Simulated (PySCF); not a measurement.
Gas-phase reaction: C₂HF₃ + 2 CH₂F → 3 CHF + CH₂F₂

Method: PySCF energies plus ideal-gas RRHO corrections (1 bar). † marks an energy on the PBE0/def2-TZVP geometry and frequencies; other levels use their own. MP2 freezes the core. 6-31G* has spherical d functions here. Open shells (unrestricted): CH₂F (multiplicity 2); the rest are closed-shell singlets. CH₂F, CHF: computed as isolated molecules; such fragments, hydroxides, amides, oligomers or adducts are transient or little studied in the gas. MP2 isn't extrapolated to the basis-set limit.

PBE0/def2-TZVP gives ΔH°(298 K) = 628 kJ.

### Question
What do HF/6-31G*, MP2/def2-TZVPP†, M06-2X/def2-TZVP† give?

### Answer
HF/6-31G*: 553 kJ; MP2/def2-TZVPP†: 592 kJ; M06-2X/def2-TZVP†: 570 kJ. For scale, ΔH°(298 K) is 628 kJ at this level, 545 kJ at ωB97M-V/def2-TZVP†, and runs from 537 to 690 kJ over the 20 levels computed († marks an energy on the PBE0/def2-TZVP geometry).
